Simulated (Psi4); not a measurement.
CH$_{6}$Si, charge -1, doublet, at the geometry of the source list (a state made from the parent by changing its charge; the spin is typed, not shown lowest) (a gas-phase anion, which may not be bound at this level). Base run: Psi4 with PBE/aug-cc-pVDZ.

Here is a job for Psi4.
```
memory 2 GB

molecule mol {
-1 2
  Si   -0.906000    0.103500   -0.020300
  C     0.976300   -0.111500    0.021900
  H    -1.479500   -0.798500   -1.021500
  H    -1.232900    1.488000   -0.368400
  H    -1.464500   -0.212300    1.296200
  H     1.252000   -1.131000    0.278000
  H     1.432800    0.545900    0.757000
  H     1.421800    0.115900   -0.942800
}

set basis aug-cc-pvdz
set reference uks

energy('pbe')
print_variables()
```

Each row names what was changed in the base input (with any setting that the change needs).

```
change                                            ΔE vs base (eV)  point group used  SCF cycles
------------------------------------------------  ---------------  ----------------  ----------
base                                                         0.00                c1          11
molecule keys = symmetry c1                                  0.00                c1          11
molecule keys = symmetry c1, no_reorient, no_com             0.00                c1          11
molecule keys = no_reorient                                  0.00                c1          11
jitter_ang = 0.002                                           0.01                c1          10
```

Open shells are given as the SCF converged; they aren't shown to be the lowest states, and a large step between rows can be another state.

A gas-phase anion may not be bound at this level; its values then depend on the basis.
